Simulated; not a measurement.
**CH4ClSi: composite energy at a relaxed geometry**

Wanted for CH4ClSi: a composite energy at a relaxed geometry. SMILES: [CH2][SiH2]Cl.

Program: an electronic-structure code, driven from Python. The levels of theory stand in the script. These are calculated values, not measurements.

## (1) The system

Bond lengths: C1–Si2 1.748 Å, Si2–Cl3 2.034 Å, C1–H4 1.056 Å, C1–H5 1.126 Å, Si2–H6 1.499 Å, Si2–H7 1.500 Å. Angles: C1–Si2–Cl3 101.3°, C1–Si2–H6 113.1°, C1–Si2–H7 112.0°, Cl3–Si2–H6 109.3°, Cl3–Si2–H7 109.1°, H6–Si2–H7 111.5°, Si2–C1–H4 120.4°, Si2–C1–H5 120.2°, H4–C1–H5 119.3°.

No structure file is read: the coordinates are typed or built in the script.

## (2) The code

File run_composite.py:

```python
"""A composite energy for CH4ClSi: DFT geometry, MP2 basis limit, coupled-cluster correction."""

import warnings

import dft as az
import numpy as np

BASIS_SET = "def2-SVP"
FUNCTIONAL = "r2SCAN"
DISPERSION = "d3bj"

warnings.simplefilter("ignore", az.DeckWarning)

geometry_ang = [
    ("C", (-0.9151, 0.0267, -0.5409)),
    ("Si", (0.6532, 0.0816, 0.2301)),
    ("Cl", (0.46, -1.3805, 1.6303)),
    ("H", (-1.0691, -0.5729, -1.3964)),
    ("H", (-1.7534, 0.6776, -0.1651)),
    ("H", (0.928, 1.388, 0.9117)),
    ("H", (1.7576, -0.2885, -0.7154)),
]
geometry = az.Crystal.molecule()
for symbol, xyz in geometry_ang:
    geometry = geometry.atom(symbol, xyz)

calculation = (
    geometry.calculation()
    .basis(gaussian=BASIS_SET)
    .functional(FUNCTIONAL, dispersion=DISPERSION)
    .spin("collinear", total=1)
)
symbols = [site.symbol for site in geometry.cartesian_sites]
start = np.array([site.position_ang for site in geometry.cartesian_sites], dtype=float)
rep = calculation.relax(force_tolerance=0.01).run(threads=1).report
end = np.array(rep["positions_ang"])
print("final positions (A) and the move of each atom")
for symbol, xyz, old in zip(symbols, end, start):
    print(f"{symbol:2s} {xyz[0]:10.5f} {xyz[1]:10.5f} {xyz[2]:10.5f}   {np.linalg.norm(xyz - old):7.4f}")

minimum = az.Crystal.molecule()
for symbol, place in zip(symbols, end):
    minimum = minimum.atom(symbol, place.tolist())
at_minimum = minimum.calculation().spin("collinear", total=1)
# MP2 extrapolated to the basis limit, plus the small-basis difference CCSD(T) - MP2
level = lambda method, basis: at_minimum.basis(gaussian=basis).correlation(method).run(threads=1).report
small, large, cluster = level("mp2", "cc-pVDZ"), level("mp2", "cc-pVTZ"), level("ccsd_t", "cc-pVDZ")
corr = lambda each: (each["free_energy_ev"] - each["reference_energy_ev"]) / 27.211386246
mp2_limit = (27 * corr(large) - 8 * corr(small)) / 19
pieces = {"HF / cc-pVTZ": large["reference_energy_ev"] / 27.211386246, "MP2 correlation, DZ-TZ limit": mp2_limit, "CCSD(T) - MP2 / cc-pVDZ": corr(cluster) - corr(small)}
for name, value in pieces.items():
    print(f"{name:32s} {value:14.6f} Ha")
print(f"{'sum':32s} {sum(pieces.values()):14.6f} Ha")
print("T1 diagnostic", round(cluster["correlation"]["coupled_cluster"]["t1_diagnostic"], 4))
```

## (3) What the engine is handed

The package turns the script's settings into the engine's input (first run):

```yaml
crystal:
  periodic: [false, false, false]
  atoms:
    - { symbol: C, position_ang: [-0.9151, 0.0267, -0.5409] }
    - { symbol: Si, position_ang: [0.6532, 0.0816, 0.2301] }
    - { symbol: Cl, position_ang: [0.46, -1.3805, 1.6303] }
    - { symbol: H, position_ang: [-1.0691, -0.5729, -1.3964] }
    - { symbol: H, position_ang: [-1.7534, 0.6776, -0.1651] }
    - { symbol: H, position_ang: [0.928, 1.388, 0.9117] }
    - { symbol: H, position_ang: [1.7576, -0.2885, -0.7154] }
basis:
  gaussian:
    orbitals: def2-SVP
hamiltonian:
  xc: r2scan
  dispersion: d3bj
magnetization:
  spin_polarized: true
  initial_magnetization: 1.0
relax:
  f_tol: 0.01
```

## (4) Launch

The run is started by

```
python run_composite.py
```

The program printed:

```text
final positions (A) and the move of each atom
C    -0.95752    0.09234   -0.60725    0.1025
Si    0.66495    0.05168    0.26605    0.0482
Cl    0.62480   -1.40576    1.75942    0.2109
H    -1.17009   -0.53060   -1.48367    0.1400
H    -1.80984    0.67422   -0.23791    0.0922
H     0.94449    1.35474    0.92990    0.0413
H     1.76442   -0.30461   -0.67225    0.0466
HF / cc-pVTZ                        -788.692348 Ha
MP2 correlation, DZ-TZ limit          -0.498313 Ha
CCSD(T) - MP2 / cc-pVDZ               -0.056368 Ha
sum                                 -789.247029 Ha
T1 diagnostic 0.0101
```

Run time: 55 s. Hardware: 1 thread of Arm Neoverse V1, shared host; peak memory 0.4 GiB.

## (5) Path of the relaxation of run 0

Step by step:

| step | energy from step 1 (eV) | largest force component (eV/Å) |
| --- | --- | --- |
| 1 | 0.0000 | 2.1403 |
| 2 | -0.1853 | 1.5433 |
| 3 | -0.2531 | 0.6041 |
| 4 | -0.2676 | 0.3599 |
| 5 | -0.2722 | 0.0326 |
| 6 | -0.2725 | 0.0084 |

Step 1 is the start.

Before: Bond lengths: C1–Si2 1.748 Å, Si2–Cl3 2.034 Å, C1–H4 1.056 Å, C1–H5 1.126 Å, Si2–H6 1.499 Å, Si2–H7 1.500 Å. Angles: C1–Si2–Cl3 101.3°, C1–Si2–H6 113.1°, C1–Si2–H7 112.0°, Cl3–Si2–H6 109.3°, Cl3–Si2–H7 109.1°, H6–Si2–H7 111.5°, Si2–C1–H4 120.4°, Si2–C1–H5 120.2°, H4–C1–H5 119.3°.

After: Bond lengths: C1–Si2 1.843 Å, Si2–Cl3 2.087 Å, C1–H4 1.096 Å, C1–H5 1.096 Å, Si2–H6 1.489 Å, Si2–H7 1.489 Å. Angles: C1–Si2–Cl3 109.7°, C1–Si2–H6 110.9°, C1–Si2–H7 110.9°, Cl3–Si2–H6 107.2°, Cl3–Si2–H7 107.3°, H6–Si2–H7 110.6°, Si2–C1–H4 122.5°, Si2–C1–H5 122.5°, H4–C1–H5 114.9°.

Run 0 is this relaxation; the runs after it count from 1.

## (6) The runs side by side

The 3 runs, in the order started:

| run | basis | method | energy (eV) | <S²> | iterations in all | CPU time (s) |
| --- | --- | --- | --- | --- | --- | --- |
| 1 | cc-pVDZ | mp2 | -21469.5595 | 0.76 | 13 | 1.3 |
| 2 | cc-pVTZ | mp2 | -21473.7531 | 0.76 | 11 | 4.5 |
| 3 | cc-pVDZ | ccsd_t | -21471.0933 | 0.76 | 40 | 7 |

## (7) Summary of results

| quantity | value |
| --- | --- |
| T1 diagnostic | 0.0101 |
| composite energy | -789.247029 Ha |
| runs compared | 3 |

The dearest, run 3, took some 5.6 times as long as run 1. A T1 diagnostic under about 0.02 supports a single-reference treatment, as here. Run 0: After 5 moves the largest shift is 0.211 Å, of atom 3 (Cl). Caveats:
- The sum leaves out core correlation, relativity, the Hartree-Fock basis error and zero-point energy; a DZ-TZ extrapolation is rough.
- The run takes the species as open-shell (spin multiplicity 2), which needn't be its ground state.
- Inner cores stay frozen, so this is valence correlation.
- For Al to Cl the sets with a tight d function, cc-pV(X+d)Z, are usual.
- An extrapolation from small basis sets is rough.
- A dispersion term here runs with damping parameters fitted for another variant or functional.
- The script silences the warnings on its input, which a real study should read.
